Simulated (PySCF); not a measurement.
# doublet CH2ClF+ at 5 levels

We compute a comparison of 5 runs (U-wB97X-V/STO-6G, UB2PLYP/STO-6G, UM06-2X/STO-6G, NEVPT2(3,3)/STO-6G, ROCCSD(T)/STO-6G) of doublet CH2ClF+. The job is set up through a Python script.

Program for the calculation: PySCF 2.14.0.

5 further runs of the same task are left out: 5 set aside as unsound or not needed.

## (1) The system as given

CH2ClF+ has 5 atoms, charge +1, and is taken as a doublet. As SMILES of the parent species, `FCCl`. Geometry: relaxed at PBE0-D4/def2-TZVP. That shape belongs to the parent species and isn't relaxed for this state.

Bond lengths: F1–C2 1.355 Å, C2–Cl3 1.766 Å, C2–H4 1.089 Å, C2–H5 1.089 Å. Angles: F1–C2–Cl3 110.5°, F1–C2–H4 109.3°, F1–C2–H5 109.3°, Cl3–C2–H4 107.8°, Cl3–C2–H5 107.8°, H4–C2–H5 112.3°.

## (2) The energy at U-wB97X-V/STO-6G (run 1)

start.xyz reads:

```xyz
5
CH2ClF
F     -0.970450     0.560520     0.766500
C      0.083560     0.089320     0.058070
Cl    -0.422970    -1.232890    -0.998060
H      0.832130    -0.302600     0.745580
H      0.477720     0.885670    -0.572080
```

calc.py reads:

```python
from pyscf import gto, dft

mol = gto.M(
    atom='start.xyz',
    verbose=3,
    charge=1,
    max_memory=1860,
    spin=1,
    basis='sto-6g',
)

myscf = dft.UKS(mol)
myscf.xc = 'wb97x-v'
myscf.conv_tol = 1e-10
myscf.nlcgrids.level = 1
myscf.grids.level = 5
myscf.kernel()
if not myscf.converged:
    myscf = myscf.newton().run(myscf.mo_coeff, myscf.mo_occ)

etot = myscf.e_tot
print('Final energy', etot)
```

On the command line:

```sh
$ OMP_NUM_THREADS=1 python calc.py
```

Standard output:

```text
converged SCF energy = -596.680023355314  <S^2> = 0.75089177  2S+1 = 2.0008916
Final energy -596.680023355314
```

Wall time 30 s (1 thread of Arm Neoverse V2, shared host); peak memory 0.22 GiB.

## (3) A single-point energy at UB2PLYP/STO-6G (run 2)

calc.py reads:

```python
from pyscf import gto, dft, mp

molecule = gto.M(
    atom='''
F     -0.970450     0.560520     0.766500
C      0.083560     0.089320     0.058070
Cl    -0.422970    -1.232890    -0.998060
H      0.832130    -0.302600     0.745580
H      0.477720     0.885670    -0.572080
''',
    verbose=3,
    spin=1,
    basis='sto-6g',
    max_memory=1860,
    charge=1,
)

calc0 = dft.UKS(molecule)
calc0.xc = '0.53*HF + 0.47*B88, 0.73*LYP'
calc0.grids.level = 5
calc0.conv_tol = 1e-10
calc0.kernel()
if not calc0.converged:
    calc0 = calc0.newton().run(calc0.mo_coeff, calc0.mo_occ)

pt = mp.MP2(calc0, frozen=7).run()
e_tot = calc0.e_tot + 0.27 * pt.e_corr
print('PT2 part  %.8f' % (0.27 * pt.e_corr))
print('Final energy', e_tot)
```

On the command line:

```sh
$ OMP_NUM_THREADS=1 python calc.py
```

Standard output:

```text
converged SCF energy = -596.37454690627  <S^2> = 0.75151734  2S+1 = 2.0015168
E(UMP2) = -596.519805232716  E_corr = -0.145258326446228
E(SCS-UMP2) = -596.519622808596  E_corr = -0.145075902326273
PT2 part  -0.03921975
Final energy -596.4137666544103
```

Run time: 7.2 s. Hardware: 1 thread of Arm Neoverse V2, shared host; peak memory 0.21 GiB.

Runs 3 to 4 aren't shown in full; the table further down has their settings and results.

## (4) The energy at ROCCSD(T)/STO-6G (run 5)

input.py reads:

```python
from pyscf import gto, cc

mol = gto.M(
    atom='''
F   -0.970450   0.560520   0.766500
C    0.083560   0.089320   0.058070
Cl  -0.422970  -1.232890  -0.998060
H    0.832130  -0.302600   0.745580
H    0.477720   0.885670  -0.572080
''',
    basis='sto-6g',
    max_memory=1860,
    spin=1,
    verbose=3,
    charge=1,
)

hf = mol.ROHF()
hf.conv_tol = 1e-10
hf.kernel()
if not hf.converged:
    hf = hf.newton().run(hf.mo_coeff, hf.mo_occ)

mycc = cc.CCSD(hf, frozen=7)
mycc.kernel()
e_t = mycc.ccsd_t()
e_final = mycc.e_tot + e_t
print('Final energy', e_final)
```

On the command line:

```sh
$ OMP_NUM_THREADS=1 python input.py
```

Standard output:

```text
converged SCF energy = -595.508649722103

WARN: RCCSD method does not support ROHF method. ROHF object is converted to UHF object and UCCSD method is called.

E(UCCSD) = -595.6185488791477  E_corr = -0.1098991570447289
UCCSD(T) correction = -0.00445525356888113
Final energy -595.6230041327166
```

It took 1.1 s on 1 thread of Arm Neoverse V2, shared host; peak memory 0.12 GiB.

## (5) The series

| run | level | nlc grid | frozen core orbitals | energy (Eh) | HOMO energy (eV) | LUMO energy (eV) | ⟨S²⟩ | wall time |
| --- | --- | --- | --- | --- | --- | --- | --- | --- |
| 1 | U-wB97X-V/STO-6G | 1 | – | -596.680023 | -18.01 | -11.61 | 0.751 | 30 s |
| 2 | UB2PLYP/STO-6G | – | 7 | -596.413767 | -16.74 | -12.51 | 0.752 | 7.2 s |
| 3 | UM06-2X/STO-6G | – | – | -596.679426 | -17.10 | -12.93 | 0.751 | 9.6 s |
| 4 | NEVPT2(3,3)/STO-6G | – | – | -595.595109 | – | – | – | 1.2 s |
| 5 | ROCCSD(T)/STO-6G | – | 7 | -595.623004 | – | – | 0.750 | 1.1 s |

## (6) Outcome

```
                                          quantity          value
                               run 5: total energy  -595.62300 Eh
run 5: correlation energy (7 core orbitals frozen)     -114.4 mEh
                             run 5: (T) correction      -4.46 mEh
          run 5: ⟨S²⟩ of the reference determinant          0.750
                              run 5: T1 diagnostic          0.050
```

Totals of different functionals can't be ranked against each other. In run 5 the T1 diagnostic is large, so a single reference may not serve. In runs 1, 2, 3, 4, 5 the basis is minimal, so the values are rough. All runs together took 49 s, the longest 30 s.
